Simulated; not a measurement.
Spin states of O2 (O=O). Each multiplicity (3, 5) was relaxed separately, from its own PBE0/def2-TZVP geometry; that of the triplet:

```xyz
2

O      0.5959    -0.0195    -0.0160
O     -0.5959     0.0195     0.0160
```

Charge 0. Energies are electronic, without zero-point terms. Runs at multiplicity 1 are not shown (unconverged, doubtful or too high), so this orders the listed states alone. The multiplicity alone is fixed; the spatial state is the one that the search reached.

Results with frozen-core CCSD(T)/def2-TZVP (unrestricted):

| state | ΔE (kcal/mol) | <S²> of the reference | point group | bonding | Hessian |
|---|---|---|---|---|---|
| triplet | 0.0 | 2.05 | D∞h | same bonds | minimum |
| quintet | 113.5 | 6.02 | D∞h | complex of O + O (closest contact O···O 3.0 Å) | minimum of the loosely bound pieces |

- triplet: Distances (Å): O1–O2 1.212.
- quintet: Shortest distance (Å): O1···O2 3.03.

quintet: Which piece holds the spin is not read from the run.
quintet: Distances between the pieces and their soft modes are only loosely converged.
